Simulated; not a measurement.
# Surface energy of the (11-20) face of hcp Tl at several levels of theory

No measured value is used here.

```json
[
 {"level (code)": "LDA", "value (J/m²)": "0.49"},
 {"level (code)": "PBE", "value (J/m²)": "0.29"},
 {"level (code)": "PBEsol", "value (J/m²)": "0.41"}
]
```

Density-functional levels without +SOC have no spin–orbit coupling. Computed faces are unreconstructed. Each level is taken at its own relaxed cell. The program's density-functional and Hartree–Fock values are scalar-relativistic unless marked +SOC, with PAW data made under PBE.

The program is a quantum-chemistry and plane-wave code.
